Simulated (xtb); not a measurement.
xtb input:

```bash
xtb mol.xyz --gfn 2 --sp --chrg -1 --uhf 1
```
mol.xyz:
```
2

Li    -0.00000000    -0.00000000    -0.42396811
H      0.00000000     0.00000000     1.27190434
```

Problem. Which total energy does the run end on?

Solution. -0.82992 Eh (GFN2-xTB).
